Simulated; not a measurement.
in.yaml

```yaml
crystal:
  periodic: [false, false, false]
  atoms:
    - {symbol: Ti, position_ang: [0.044707, -0.003592, 0.698276]}
    - {symbol: C, position_ang: [-0.120167, -0.671523, -1.233372]}
    - {symbol: O, position_ang: [-0.043546, 0.514858, -1.163213]}
basis:
  gaussian: {orbitals: def2-SVPD}
correlation: {active_space: {ras: {orbitals: [7, 0, 59], electrons: 34, max_holes: 2, max_particles: 2}, fixed_orbitals: true}}
output: {forces: true}
```

```sh
$ dft run in.yaml --threads 1 --pin off --events-out ev --progress --plain --max-ram 2393MiB
```

(1) How does this run end?

Answers

(1) Stopped by an error. The settings were drawn as a stress test.
```
783 factors; integrals over basis functions are off by at most 9.7e-4 eV
mean field evaluation 1: about -26133.9506 eV, gradient 4.9e1 eV
mean field evaluation 2: about -26134.3491 eV, gradient 4.9e1 eV
mean field evaluation 4: about -26143.6993 eV, gradient 1.3e1 eV
mean field evaluation 8: about -26144.5245 eV, gradient 1.2e0 eV
mean field evaluation 16: about -26144.6005 eV, gradient 1.3e-1 eV
mean field evaluation 32: about -26142.3129 eV, gradient 1.5e1 eV
mean field evaluation 64: about -26143.9043 eV, gradient 2.2e0 eV
mean field evaluation 96: about -26125.5620 eV, gradient 4.3e1 eV
mean field evaluation 128: about -26138.2011 eV, gradient 1.1e1 eV
mean field evaluation 160: about -26143.9510 eV, gradient 7.8e-4 eV
mean field evaluation 192: about -26144.0099 eV, gradient 3.8e0 eV
mean field evaluation 224: about -26144.5990 eV, gradient 1.2e-1 eV
mean field -26144.60058314 eV, -960.7963499838 hartree, gradient 2.7e-6 eV, S^2 0.000000; 12 other end points of the search recorded, 0 dependent functions left out
reference -26144.60058314 eV, -960.7963499838 hartree; 18, 18 occupied and 59, 59 virtual orbitals, 783 factors
Error: 1 states are sought, and the space of determinants holds 0 states of this symmetry and spin
```

The calculation behind this (3 atoms in its input) lasted 4.3 s of wall time on one thread of Arm Neoverse V2. The host was shared with other jobs. The program was a development build.
